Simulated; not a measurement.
Breaking the C1–S2 bond in CH4S (SMILES CS) (multiplicity 1 held, fragments rigid). Energies count from the point at 1.823 Å.
Geometry at that point (charge 0, multiplicity 1):
```
atom    x (Å)    y (Å)    z (Å)
----  -------  -------  -------
C     -1.0696  -0.4350   0.0783
S      0.5851   0.3188  -0.0544
H     -1.2140  -0.9036   1.0494
H     -1.7831   0.3805  -0.0271
H     -1.2409  -1.1556  -0.7185
H      1.2940  -0.8118   0.0960
```

Unrestricted levels (U-) break spin symmetry where that is lower. Active spaces are followed from a long bond inwards. Levels need not reach the same state.

Correlated levels freeze the cores.

Programs: an electronic-structure code (Gaussian basis) for Hartree–Fock, density functionals and correlated methods. Each number belongs to the level named beside it.

**Question.** Predict the energy at R = 5.834 Å from U-SCS-MP2/cc-pV(D+d)Z.

**Answer.** 3.50 eV

**Question.** Predict the energy at R = 5.834 Å from FIC-MRCISD+Q on CASSCF(4,3)/cc-pV(D+d)Z.

**Answer.** 3.39 eV

Doubts at one or more of the structures used: a spin-contaminated determinant (U-SCS-MP2/cc-pV(D+d)Z); active orbitals that take no part (FIC-MRCISD+Q on CASSCF(4,3)/cc-pV(D+d)Z).

The program is a quantum-chemistry and plane-wave code.
